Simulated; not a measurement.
Input file for the program: R-RI-MP2/aug-cc-pVQZ on CH2O (SMILES C=O) with ghost functions. Files ending in .json are basis or fitting sets from the Basis Set Exchange.

Input:
```yaml
crystal:
  periodic: [false, false, false]
  atoms:
    - {symbol: C, position_ang: [0.35369503, 0.06697859, -0.32921508]}
    - {symbol: O, position_ang: [1.08376514, -0.66806895, 0.27787216]}
    - {symbol: H, position_ang: [0.20414094, -0.03381530, -1.42102299]}
    - {symbol: H, position_ang: [-0.20388032, 0.87851390, 0.17369570]}
basis:
  gaussian:
    orbitals: aug-cc-pVQZ
    fitting: {mean_field: def2-universal-JKFIT, correlation: aug-cc-pVQZ-RIFIT.json}
    ghost_atoms:
      - {symbol: Se, position_ang: [0.85551463, 0.68955802, 3.20346066]}
      - {symbol: H, position_ang: [0.41521730, -0.71003064, 3.18420468]}
      - {symbol: H, position_ang: [0.20916268, 0.92500782, 4.50532222]}
magnetization: {spin_polarized: false}
correlation: {method: mp2, electrons: outside_noble_gas}
scf: {lower_state_search: off}
```

The log:

```
WARN dft: RAYON_NUM_THREADS=1 ignored (pool sized by the plan → 1); use --threads N
Functional definition: HF
these checks for a lower state are left out or cut short: stability, starts, cluster_reference, orbital_swaps, neighbouring_geometries, increment
integrals: 0.65 GiB planned
490 factors; integrals over basis functions are off by at most 5.3e0 eV
mean field: 1.06 GiB planned
mean field evaluation 1: about -3097.9583 eV, gradient 3.2e1 eV
mean field evaluation 2: about -3098.8766 eV, gradient 2.6e1 eV
mean field evaluation 4: about -3099.9599 eV, gradient 6.4e-1 eV
mean field evaluation 8: about -3099.9629 eV, gradient 2.8e-6 eV
mean field -3099.96293755 eV, -113.9215367248 hartree, gradient 2.8e-6 eV, S^2 0.000000; 0 other end points of the search recorded, 0 dependent functions left out
2 core orbitals not correlated
918 factors; their error is unknown
reference -3099.96293755 eV, -113.9215367248 hartree; 6, 6 occupied and 429, 429 virtual orbitals, 918 factors
second order -11.61612266 eV of doubles, -0.00000000 eV of singles
Total energy: -3111.57906021 eV, -114.3484213587 hartree
Checks for a lower state left out: stability, starts, cluster_reference, orbital_swaps, neighbouring_geometries, increment
```

The calculation finished and met its thresholds.

Cost: about 9 core-seconds (a rough figure).
